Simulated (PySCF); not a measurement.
Isomers of C3H6O. All species are isolated molecules in the gas phase. One relaxed conformer stands for each flexible species; it need not be the lowest. Strings in code marks are SMILES.

B3LYP has the VWN-RPA correlation part, as in Gaussian. 

A: `C/C=C\O` (C–C–O–H torsion 180°)
B: `C1COC1`
C: `C1CC1O` (H–O–C–C torsion 144°)
D: `C/C=C/O` (C–C–O–H torsion 180°)
E: `CC(C)=O`
F: `C=C(C)O` (C–C–O–H torsion 0°)

Problem. Rank these by HOMO–LUMO gap (lowest first), as B3LYP-D3(BJ)/def2-TZVP (PySCF) gives it.

Solution. E (6.36 eV), A (6.63 eV), D (6.70 eV), F (7.03 eV), B (7.95 eV), C (8.23 eV)
